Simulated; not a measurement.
in.yaml

```yaml
crystal:
  periodic: [false, false, false]
  atoms:
    - {symbol: Se, position_ang: [0.000000, -0.030273, 0.000000]}
    - {symbol: H, position_ang: [0.000000, 1.185778, -0.820232]}
    - {symbol: H, position_ang: [0.000000, 1.185773, 0.820239]}
basis:
  gaussian: {orbitals: cc-pVDZ}
magnetization: {spin_polarized: true, initial_magnetization: 0}
correlation: {method: ccsdt_q, electrons: outside_noble_gas}
scf: {lower_state_search: off}
symmetry: c1
```

```sh
$ dft run in.yaml --threads 1 --pin off --events-out ev --progress --plain --max-ram 2393MiB
```

Question: How does this run end?

Answer: Refused. The input was made wrong on purpose (unknown input key), so the run isn't a sound calculation of what was asked.
```
Error: YAML parse error: error: line 12 column 1: unknown field `symmetry`, expected one of crystal, accuracy, basis, kpoints, hamiltonian, magnetization, projection, total_charge, correlation, batch, efield, external_charges, scf, relax, neb, saddle, md, ramp, phonons, dielectric, real_time, elastic, magnetic_configurations, gw, evaluate, workflow, output, checkpoint, execution
  --> <input>:12:1
   |
10 | correlation: {method: ccsdt_q, electrons: outside_noble_gas}
11 | scf: {lower_state_search: off}
12 | symmetry: c1
   | ^ unknown field `symmetry`, expected one of crystal, accuracy, basis, kpoints, hamiltonian, magnetization, projection, total_charge, correlation, batch, efield, external_charges, scf, relax, neb, saddle, md, ramp, phonons, dielectric, real_time, elastic, magnetic_configurations, gw, evaluate, workflow, output, checkpoint, execution
```

The CCSDT(Q)/cc-pVDZ run behind this (3 atoms in its input) lasted 0.03 s of wall time on one thread of AMD EPYC 7B13. The host was shared with other jobs. The program was a development build.
